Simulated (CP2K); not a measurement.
# A workflow on BH2F− (SMILES [BH2-]F), part 2 of 2

CP2K 2026.2. The steps go on from the part before.

### Step 4. A saddle-point search at GFN2-xTB (run 3)

Contents of molecule.pdb:

```
HETATM    1 B    MOL A   1       9.486   8.570   9.514  1.00  0.00           B
HETATM    2 F    MOL A   1       9.857   8.183   9.638  1.00  0.00           F
HETATM    3 H    MOL A   1       8.377   7.606   9.427  1.00  0.00           H
HETATM    4 H    MOL A   1       9.726   8.459   8.064  1.00  0.00           H
END
```

Contents of job.inp:

```
&GLOBAL
  PROJECT_NAME job
  RUN_TYPE GEO_OPT
  PRINT_LEVEL LOW
&END GLOBAL

&FORCE_EVAL
  METHOD QUICKSTEP
  &DFT
    CHARGE -1
    MULTIPLICITY 2
    LSD T
    &QS
      METHOD XTB
      EPS_DEFAULT 1.0E-10
      &XTB
        GFN_TYPE TBLITE
        &TBLITE
          METHOD GFN2
        &END TBLITE
        CHECK_ATOMIC_CHARGES F
      &END XTB
    &END QS
    &POISSON
      PERIODIC NONE
      POISSON_SOLVER ANALYTIC
    &END POISSON
    &SCF
      SCF_GUESS ATOMIC
      EPS_SCF 1.0E-08
      MAX_SCF 150
      ADDED_MOS 2
      &DIAGONALIZATION
        ALGORITHM STANDARD
      &END DIAGONALIZATION
      &MIXING
        METHOD DIRECT_P_MIXING
        ALPHA 0.4
      &END MIXING
      &SMEAR ON
        METHOD FERMI_DIRAC
        ELECTRONIC_TEMPERATURE [K] 300
      &END SMEAR
    &END SCF
    &PRINT
      &MOMENTS
        PERIODIC F
        REFERENCE COM
        MAX_MOMENT 1
      &END MOMENTS
      &MULLIKEN OFF
      &END MULLIKEN
      &HIRSHFELD OFF
      &END HIRSHFELD
    &END PRINT
  &END DFT
  &SUBSYS
    &CELL
      ABC 17.5 17 17.6
      PERIODIC NONE
    &END CELL
    &TOPOLOGY
      COORD_FILE_NAME molecule.pdb
      COORD_FILE_FORMAT PDB
      CONN_FILE_FORMAT OFF
      &CENTER_COORDINATES
      &END CENTER_COORDINATES
    &END TOPOLOGY
  &END SUBSYS
&END FORCE_EVAL

&MOTION
  &GEO_OPT
    TYPE TRANSITION_STATE
    OPTIMIZER CG
    MAX_ITER 80
    MAX_FORCE 6.0E-4
    RMS_FORCE 4.0E-4
    &CG
      &LINE_SEARCH
        TYPE 2PNT
        &2PNT
          MAX_ALLOWED_STEP 0.15
          LINMIN_GRAD_ONLY T
        &END 2PNT
      &END LINE_SEARCH
    &END CG
    &TRANSITION_STATE
      METHOD DIMER
      &DIMER
        DR [angstrom] 0.01
        INTERPOLATE_GRADIENT T
        ANGLE_TOLERANCE [deg] 5.0
        &ROT_OPT
          OPTIMIZER CG
          MAX_ITER 10
          &CG
            &LINE_SEARCH
              TYPE 2PNT
              &2PNT
                MAX_ALLOWED_STEP 0.15
              &END 2PNT
            &END LINE_SEARCH
          &END CG
        &END ROT_OPT
        &DIMER_VECTOR
            0.37608  -0.18334   0.25755
           -0.24998   0.15265  -0.15181
            0.33141  -0.46023   0.05743
            0.34652  -0.45060   0.04152
        &END DIMER_VECTOR
      &END DIMER
    &END TRANSITION_STATE
  &END GEO_OPT
  &PRINT
    &TRAJECTORY
      &EACH
        GEO_OPT 1
      &END EACH
    &END TRAJECTORY
    &FORCES ON
      &EACH
        GEO_OPT 1
      &END EACH
    &END FORCES
    &RESTART OFF
    &END RESTART
    &RESTART_HISTORY OFF
    &END RESTART_HISTORY
  &END PRINT
&END MOTION
```

On the command line:

```sh
OMP_NUM_THREADS=1 cp2k.psmp -i job.inp -o job.out
```

What it wrote:

```text
CP2K| version string:                                       CP2K version 2026.2
 CP2K| Input file name                                                   job.inp

 GLOBAL| Basis set file name                                           BASIS_SET
 GLOBAL| Potential file name                                           POTENTIAL
 GLOBAL| Coordinate file name                                       molecule.pdb
 GLOBAL| Method name                                                        CP2K
 GLOBAL| Project name                                                        job
 GLOBAL| Run type                                                        GEO_OPT
 GLOBAL| FFT library                                                       FFTW3
 GLOBAL| Diagonalization library                                       ScaLAPACK
 GLOBAL| Global print level                                                  LOW
 GLOBAL| Total number of message passing processes                             1
 GLOBAL| Number of threads for this process                                    1
 GLOBAL| CPU model name                                 Intel(R) Xeon(R) 6975P-C

                  #####   #####        #     #   #     #       #
                 #     # #     #      #    ##### #     #   # #####  ####
                 #     # #           #       #   ###   #       #   #    #
                 #     #  #####     #        #   #  #  #   #   #   ######
                 #   # #       #   #         #   #   # #   #   #   #
                 #    #  #     #  #          #   #  #  # # #   #    #   #
                  #### #  #####  #           #   ###   ##  #   #     ###

                                   GFN2-xTB
                                 Version 0.0

 TOTAL NUMBERS AND MAXIMUM NUMBERS

  Total number of            - Atomic kinds:                                   3
                             - Atoms:                                          4
                             - Shell sets:                                     6
                             - Shells:                                         6
                             - Primitive Cartesian functions:                 22
                             - Cartesian basis functions:                     10
                             - Spherical basis functions:                     10

  Maximum angular momentum of the orbital basis functions:                     1

 SCF PARAMETERS         Density guess:                                    ATOMIC
                        --------------------------------------------------------
                        max_scf:                                             150
                        max_scf_history:                                       0
                        max_diis:                                              4
                        --------------------------------------------------------
                        eps_scf:                                        1.00E-08
                        eps_scf_history:                                0.00E+00
                        eps_diis:                                       1.00E-01
                        eps_eigval:                                     1.00E-05
                        --------------------------------------------------------
                        level_shift [a.u.]:                             0.000000
                        added MOs                                         3    2
                        --------------------------------------------------------
                        Mixing method:                           DIRECT_P_MIXING
                        --------------------------------------------------------
                        Smear method:                                FERMI_DIRAC
                        Electronic temperature [K]:                        300.0
                        Electronic temperature [a.u.]:                  9.50E-04
                        Accuracy threshold:                             1.00E-10
                        --------------------------------------------------------
                        No outer SCF

 DIMER| Initial dimer vector read from input DIMER_VECTOR section

 DIMER| Dimension of dimer vector (natom * 3)                                 12
 DIMER|     0.376080      -0.183340       0.257550
 DIMER|    -0.249980       0.152650      -0.151810
 DIMER|     0.331410      -0.460230       0.057430
 DIMER|     0.346520      -0.450600       0.041520

 DIMER| Overall translation to be removed from the initial dimer vector
 DIMER|     0.804030      -0.941520       0.204690
 DIMER| Norm of dimer vector to be normalized by rescaling              0.883899

 *******************************************************************************
 ***                     STARTING GEOMETRY OPTIMIZATION                      ***
 ***                           CONJUGATE GRADIENTS                           ***
 *******************************************************************************

 Extrapolation method: initial_guess

 Spin 1

 Number of electrons:                                                          7
 Number of occupied orbitals:                                                  7
 Number of molecular orbitals:                                                10

 Spin 2

 Number of electrons:                                                          6
 Number of occupied orbitals:                                                  6
 Number of molecular orbitals:                                                 8

[... 21 lines left out ...]
  *** SCF run converged in    13 steps ***
[... 3 lines left out ...]
  Electrostatic energy:                                         0.21178687398566
[... 3 lines left out ...]
  Electronic entropic energy:                                  -0.00000004498810
[... 3 lines left out ...]
  Total energy (extrapolated to T->0):                          0.07691767307731
[... 3 lines left out ...]
 TB_DIPOLE| Moment [a.u.]           1.92218215       0.90904566       2.47826452
[... 29 lines left out ...]
  Step     Update method      Time    Convergence         Total energy    Change
[... 16 lines left out ...]
  Repulsive potential energy:                                   7.45772442187326
[... 2 lines left out ...]
  Non-self consistent dispersion energy:                        0.00000000448479
[... 4 lines left out ...]
  Total energy:                                                 0.51665562025905
[... 3 lines left out ...]
 TB_DIPOLE| Ref. Point [Bohr]      17.59749209      16.47428843      17.93000799
[... 2 lines left out ...]
 TB_DIPOLE| Derivative [a.u.]       0.00000000       0.00000000       0.00000000
[... 50 lines left out ...]
  Core Hamiltonian energy:                                     -7.10505752938319
[... 2 lines left out ...]
  Self-consistent dispersion energy:                           -0.04618445156821
[... 3 lines left out ...]
  Fermi energy:                                                 0.09218531847290
[... 4 lines left out ...]
 TB_DIPOLE| Dipole type                                             non-periodic
[... 2 lines left out ...]
 TB_DIPOLE| Moment [Debye]          4.88248391       2.35360190       6.32295356
[... 16 lines left out ...]
 OPT| Angle step size is converged                                            NO
[... 39 lines left out ...]
  Core Hamiltonian energy:                                     -7.10595734945729
[... 2 lines left out ...]
  Self-consistent dispersion energy:                           -0.04669100341831
[... 3 lines left out ...]
  Fermi energy:                                                 0.08886979292506
[... 4 lines left out ...]
 TB_DIPOLE| Dipole type                                             non-periodic
[... 2 lines left out ...]
 TB_DIPOLE| Moment [Debye]          4.89432387       2.33458894       6.32267205
[... 16 lines left out ...]
 OPT| Angle step size is converged                                            NO
[... 40 lines left out ...]
  Core Hamiltonian energy:                                     -7.10658703499397
[... 2 lines left out ...]
  Self-consistent dispersion energy:                           -0.04658602705802
[... 3 lines left out ...]
  Fermi energy:                                                 0.08809645499380
[... 4 lines left out ...]
 TB_DIPOLE| Dipole type                                             non-periodic
[... 2 lines left out ...]
 TB_DIPOLE| Moment [Debye]          4.90857431       2.30169021       6.31608594
[... 16 lines left out ...]
 OPT| Angle step size is converged                                            NO
[... 38 lines left out ...]
 OPT| Total energy [hartree]                                       37.7455728082
[... 87 lines left out ...]
 *** WARNING in qs_mo_occupation.F:159 :: Fermi-Dirac smearing includes ***
[... 62 lines left out ...]
 *** WARNING in qs_mo_occupation.F:159 :: Fermi-Dirac smearing includes ***
 *** the last MO => Add more MOs for proper smearing.                   ***

   113 TBLite/Diag 0.40E+00    0.0     0.99999969        12.1673291264  1.89E+01
   114 TBLite/Diag 0.40E+00    0.0     1.00000000        -5.1604522745 -1.73E+01
   115 TBLite/Diag 0.40E+00    0.0     0.94544662        -6.3072616986 -1.15E+00
   116 TBLite/Diag 0.40E+00    0.0     0.24700054        -6.3202800485 -1.30E-02
   117 TBLite/Diag 0.40E+00    0.0     0.12160771        -6.1613383869  1.59E-01
   118 TBLite/Diag 0.40E+00    0.0     0.82005379        -5.1604228646  1.00E+00
   119 TBLite/Diag 0.40E+00    0.0     0.99990776        -6.1923160751 -1.03E+00
   120 TBLite/Diag 0.40E+00    0.0     0.99990776        -5.1604208162  1.03E+00
   121 TBLite/Diag 0.40E+00    0.0     1.00563446        -4.7045007527  4.56E-01
   122 TBLite/Diag 0.40E+00    0.0     1.00563446        -5.1604411415 -4.56E-01
   123 TBLite/Diag 0.40E+00    0.0     1.00563446        -4.7044868019  4.56E-01
   124 TBLite/Diag 0.40E+00    0.0     1.00563446        -6.2342900292 -1.53E+00

 *** WARNING in qs_mo_occupation.F:159 :: Fermi-Dirac smearing includes ***
 *** the last MO => Add more MOs for proper smearing.                   ***

   125 TBLite/Diag 0.40E+00    0.0     0.99999680        -4.9207386631  1.31E+00

 *** WARNING in qs_mo_occupation.F:159 :: Fermi-Dirac smearing includes ***
 *** the last MO => Add more MOs for proper smearing.                   ***

   126 TBLite/Diag 0.40E+00    0.0     0.38149973        -2.1018348419  2.82E+00
   127 TBLite/Diag 0.40E+00    0.0     0.51466345        -3.8062935114 -1.70E+00
   128 TBLite/Diag 0.40E+00    0.0     0.55746590        -5.2303602196 -1.42E+00
   129 TBLite/Diag 0.40E+00    0.0     0.62926271        -0.6651965010  4.57E+00
   130 TBLite/Diag 0.40E+00    0.0     1.00000000        -5.1604088849 -4.50E+00
   131 TBLite/Diag 0.40E+00    0.0     0.00874787        -5.1604912917 -8.24E-05
   132 TBLite/Diag 0.40E+00    0.0     0.23759097        -5.7437830701 -5.83E-01
   133 TBLite/Diag 0.40E+00    0.0     0.95578511        -5.1382526347  6.06E-01
   134 TBLite/Diag 0.40E+00    0.0     1.00563446        -5.1604516184 -2.22E-02
   135 TBLite/Diag 0.40E+00    0.0     1.00563444        -4.7074732903  4.53E-01
   136 TBLite/Diag 0.40E+00    0.0     1.00563444        -5.1604389691 -4.53E-01
   137 TBLite/Diag 0.40E+00    0.0     1.00563446        -4.7048692358  4.56E-01
   138 TBLite/Diag 0.40E+00    0.0     1.00563446        -5.1604354044 -4.56E-01
   139 TBLite/Diag 0.40E+00    0.0     1.00563446        -4.7044921678  4.56E-01
   140 TBLite/Diag 0.40E+00    0.0     1.00563444        -5.1604398598 -4.56E-01
   141 TBLite/Diag 0.40E+00    0.0     1.00563446        -4.7044889493  4.56E-01
   142 TBLite/Diag 0.40E+00    0.0     1.00563404        -5.1694944169 -4.65E-01
   143 TBLite/Diag 0.40E+00    0.0     1.00563404        -4.7044852854  4.65E-01
   144 TBLite/Diag 0.40E+00    0.0     0.63778061        -6.6980597519 -1.99E+00
   145 TBLite/Diag 0.40E+00    0.0     0.68745376        -4.9028397292  1.80E+00
   146 TBLite/Diag 0.40E+00    0.0     0.99412647         2.7305957400  7.63E+00
   147 TBLite/Diag 0.40E+00    0.0     1.00560629        -5.1603955889 -7.89E+00
   148 TBLite/Diag 0.40E+00    0.0     0.00691941        -5.1604533678 -5.78E-05
   149 TBLite/Diag 0.40E+00    0.0     1.00563446        -4.7044773602  4.56E-01
   150 TBLite/Diag 0.40E+00    0.0     0.99586581        -6.7031037651 -2.00E+00

  Leaving inner SCF loop after reaching   150 steps.

  Core Hamiltonian energy:                                     -6.90985815376702
  Repulsive potential energy:                                   0.00001936402520
  Electrostatic energy:                                         0.30545436096542
  Self-consistent dispersion energy:                           -0.00012288106926
  Non-self consistent dispersion energy:                        0.00000000000000
  Correction for halogen bonding:                               0.00000000000000
  Electronic entropic energy:                                  -0.00183360020050
  Fermi energy:                                                -0.22456316539535

  Total energy:                                                -6.70310376514351
  Total energy (extrapolated to T->0):                         -6.70218696504327

 *******************************************************************************
 *   ___                                                                       *
 *  /   \                                                                      *
 * [ABORT]                                                                     *
 *  \___/     SCF run NOT converged. To continue the calculation regardless,   *
 *    |             please set the keyword IGNORE_CONVERGENCE_FAILURE.         *
 *  O/|                                                                        *
 * /| |                                                                        *
 * / \                                                            qs_scf.F:702 *
 *******************************************************************************

 ===== Routine Calling Stack =====

           12 scf_env_do_scf
           11 qs_energies
           10 qs_forces
            9 cp_eval_at_ts_low
            8 cp_eval_at_ts
            7 cp_eval_at
            6 tslmin_2pnt
            5 cg_linmin
            4 cp_cg_main
            3 geoopt_cg
            2 cp_geo_opt
            1 CP2K
```

Run time: 1.2 s. Hardware: 1 thread of Intel Xeon 6975P-C (Granite Rapids), shared host; peak memory 0.18 GiB.

The iterations ended before the threshold was met.

### Step 5. Results

This closing draws on all 2 parts.

| quantity | value |
| --- | --- |
| run 1, GFN2-xTB: total energy at the end | -7.12978 Eh |
| run 2, GFN2-xTB: lowest harmonic wavenumber | 665 cm⁻¹ |
| run 2, GFN2-xTB: highest harmonic wavenumber | 2035 cm⁻¹ |
| run 2, GFN2-xTB: zero-point energy | 44.8 kJ/mol |
| run 3, GFN2-xTB | no result (not converged) |

**Reading.** The optimisation (run 1, GFN2-xTB) took 6 steps and changed the energy by -0.057 eV. All 6 modes (run 2, GFN2-xTB) are real, so the shape is a minimum at this level. 1 of the 3 runs did not end normally.
